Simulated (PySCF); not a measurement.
An unknown is described by computed data only.

Formula: C3H6ClF.

| Property | Result |
| --- | --- |
| XPS | Cl2p3/2 205.9, C1s 291.3 (×2), C1s 294.7, F1s 692.7, Cl1s 2828.5 eV [ΔSCF SCAN, pcX-2 on the ionised atom, pcseg-1 elsewhere, spin-free X2C, 2p3/2 from a spin–orbit splitting computed afterwards within the 2p shell] |
| Dipole | 2.52 D [PBE0/def2-SVPD] |
| Polarisability | 53.3 au [PBE0/def2-SVPD] |
| Rotational structure | rotational constants A, B, C: 4.831, 3.149, 3.047 GHz [GFN2-xTB] |
| UV, first state | lowest singlet excitation: 7.37 eV (168 nm, f = 0.001) [TDDFT PBE0/def2-SVPD] |
| UV, strongest line | among the 8 lowest singlet transitions: S3 at 8.23 eV (151 nm, f = 0.051) [TDDFT PBE0/def2-SVPD] |
| Triplet | lowest triplet excitation (Tamm–Dancoff): 6.64 eV [TDA PBE0/def2-SVPD] |

Electronic properties: PySCF, gas phase, density fitting. Levels stand in brackets. Isolated species at its GFN2-xTB geometry, gas phase.

**Question.** Propose a structure and show how it fits.

**Answer.** Numbering: `[CH3:1][C:2]([CH3:3])([F:4])[Cl:5]`. Its formula, C3H6ClF, gives 0 degrees of unsaturation, so no ring and no π bond. The core levels belong to: Cl2p3/2 205.9 eV, chlorine on a fluorinated carbon [Cl5]; C1s 291.3 eV, methyl carbon [C1/C3]; C1s 294.7 eV, sp3 C–F carbon [C2]; F1s 692.7 eV, alkyl fluorine [F4]; Cl1s 2828.5 eV, chlorine on a fluorinated carbon [Cl5]. The optimised geometry has point group Cs and is an asymmetric top. Structure: 2,2-chlorofluoropropane (`CC(C)(Cl)F`). Computed isomers that give other values at the same levels: `FCCCCl` (rotational constant A: 8.095 GHz; this holds for the one conformer computed). The assignments are read from this structure; whether some other isomer fits the data as well wasn't checked.

Cost: 3 timed runs behind this (inputs of 11 atoms) needed 12 to 29 s of wall time each, on one thread of Arm Neoverse V2 (where recorded). Some hosts were shared with other jobs, which can slow a run.
